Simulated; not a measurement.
Input (B3LYP-D3(BJ)/def2-TZVP):

Input:
```yaml
crystal:
  periodic: [false, false, false]
  atoms:
    - {symbol: O, position_ang: [0.61903123, 1.74340545, 0.21319574]}
    - {symbol: C, position_ang: [0.12601593, 0.69608827, 0.09259536]}
    - {symbol: N, position_ang: [1.16915724, -0.52239764, -0.10356643]}
    - {symbol: C, position_ang: [-1.24630131, 0.19716450, 0.08461737]}
    - {symbol: H, position_ang: [0.91456383, -1.34764210, 0.45060922]}
    - {symbol: H, position_ang: [-1.93234796, 1.03902722, -0.00365176]}
    - {symbol: H, position_ang: [-1.42902020, -0.50785522, -0.72391827]}
    - {symbol: H, position_ang: [-1.46365739, -0.31003361, 1.02674065]}
    - {symbol: H, position_ang: [2.10447770, -0.19203687, 0.17373926]}
    - {symbol: H, position_ang: [1.20685825, -0.79056144, -1.09457110]}
basis:
  gaussian:
    orbitals: def2-TZVP
hamiltonian:
  xc: b3lyp
  dispersion: d3bj
total_charge: 1
relax: {f_tol: 0.002, max_steps: 150}
```

End of the output:

```
mean field -5704.18433331 eV, -209.6249078140 hartree, gradient 1.3e-5 eV, S^2 0.000000; 1 other end points of the search recorded, 0 dependent functions left out
the calculation of the forces begins
reference -5704.18455136 eV, -209.6249158272 hartree; 16, 16 occupied and 144, 144 virtual orbitals, 930 factors
Total energy: -5704.45281222 eV, -209.6347742321 hartree
Atom 0 at     0.615030     1.744535     0.180312 Å, force     0.000404     0.000555     0.000133 eV/Å
Atom 1 at     0.118818     0.693972     0.082969 Å, force    -0.000847    -0.001414    -0.000773 eV/Å
Atom 2 at     1.190225    -0.536279    -0.082976 Å, force     0.000017    -0.000079     0.001230 eV/Å
Atom 3 at    -1.279061     0.210046     0.074748 Å, force     0.000347     0.000517     0.000654 eV/Å
Atom 4 at     0.999879    -1.316067     0.551030 Å, force    -0.000151     0.000376    -0.000554 eV/Å
Atom 5 at    -1.945766     1.068778     0.102264 Å, force     0.000497    -0.000840    -0.000068 eV/Å
Atom 6 at    -1.474548    -0.389540    -0.817399 Å, force     0.000151     0.000418     0.000447 eV/Å
Atom 7 at    -1.458156    -0.420637     0.950311 Å, force     0.000033     0.000233    -0.000734 eV/Å
Atom 8 at     2.118999    -0.154984     0.116359 Å, force    -0.000434     0.000183    -0.000363 eV/Å
Atom 9 at     1.183358    -0.894666    -1.041829 Å, force    -0.000018     0.000052     0.000028 eV/Å
Dipole moment:     0.269165    -1.061351    -0.125013 e Å
```
